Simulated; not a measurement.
Results of PBE-D3(BJ) (plane waves, PAW) for HfBrN (Pmmn, No. 59).

Numerical settings: plane-wave cutoff 500 eV, scalar-relativistic PAW data made under PBE.

Computed at the level's own relaxed cell.

Question: Predict the equilibrium volume per atom.

Answer: 
- equilibrium volume per atom = 21.10 Å³/atom

Spin–orbit coupling is not included.

Computed values are for the static lattice.

The program is an electronic-structure code.
